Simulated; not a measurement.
The input, for the program:

```yaml
crystal:
  periodic: [false, false, false]
  atoms:
    - {symbol: B, position_ang: [-3.018725, 0.000000, 0.000000]}
    - {symbol: H, position_ang: [-3.615459, 1.033571, 0.000000]}
    - {symbol: H, position_ang: [-3.615459, -1.033571, 0.000000]}
    - {symbol: H, position_ang: [-1.476725, 0.000000, 0.000000]}
    - {symbol: Br, position_ang: [0.518275, 0.000000, 0.000000]}
basis:
  gaussian: {orbitals: cc-pVDZ}
magnetization: {spin_polarized: true, initial_magnetization: 1}
hamiltonian: {xc: {name: B2PLYP}}
correlation: {electrons: outside_noble_gas}
```

```sh
$ dft run in.yaml --threads 1 --pin off --events-out ev --progress --plain --max-ram 2393MiB
```

Problem. Roughly how long does this take on 1 thread of Intel Xeon 6975P-C, shared host, and how much host memory?

Solution. 1.8 s wall and 0.19 GiB.

```
577 factors; integrals over basis functions are off by at most 1.3e-3 eV
mean field evaluation 1: about -70752.5644 eV, gradient 6.4e0 eV
mean field evaluation 2: about -70752.5752 eV, gradient 6.4e0 eV
mean field evaluation 4: about -70753.0826 eV, gradient 9.9e-1 eV
mean field evaluation 8: about -70753.1093 eV, gradient 3.7e-2 eV
mean field evaluation 16: about -70753.1093 eV, gradient 9.2e-5 eV
mean field evaluation 32: about -70753.1060 eV, gradient 3.1e-1 eV
mean field -70753.10932969 eV, -2600.1288096862 hartree, gradient 8.1e-6 eV, S^2 0.765953; 4 other end points of the search recorded, 0 dependent functions left out
15 core orbitals not correlated: weight in the atoms' cores, before any rotation towards them, 1.000 or more for the frozen orbitals, at most 0.000 for the correlated occupied ones
reference -70753.10946204 eV, -2600.1288145498 hartree; 7, 6 occupied and 34, 35 virtual orbitals, 577 factors
second order -6.56579126 eV of doubles, -0.00000000 eV of singles
Total energy: -70754.88222568 eV, -2600.1939624120 hartree
```
